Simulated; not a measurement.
Reaction (isomerisation): `OC1(F)CC1` → `C=CC(O)F`

Program: an electronic-structure code. Geometries: PBE0-D4/def2-TZVP. ΔE: electronic, gas phase. CCSD(T)/CBS is the MP2 limit (def2-TZVPP, def2-QZVPP) plus CCSD(T) − MP2 in def2-TZVPP, frozen cores. Each species was taken in one conformer, which may not be the lowest.

```csv
species,CCSD(T)/def2-TZVPP energy (Eh)
`OC1(F)CC1`,-291.94405
`C=CC(O)F`,-291.95860
```

Q: Work out ΔE.

A: ΔE = (-291.95860) − (-291.94405) = -0.01455 Eh = -0.40 eV. CCSD(T)/CBS gives -0.41 eV.

Largest T1 diagnostic among the species: 0.012.

In def2-TZVPP, CCSD(T) changes the Hartree–Fock value by +0.09 eV (the triples alone add −0.02 eV) and MP2 changes it by +0.19 eV. From PBE to PBE0 (25 % exact exchange), in def2-TZVPP and without D4, ΔE moves by +0.06 eV.

Wall times of runs on species here: CCSD(T)/def2-TZVPP single point (2 runs), 75 to 85 s each. They ran on 4 threads of Arm Neoverse V2. Shared hosts; development build.
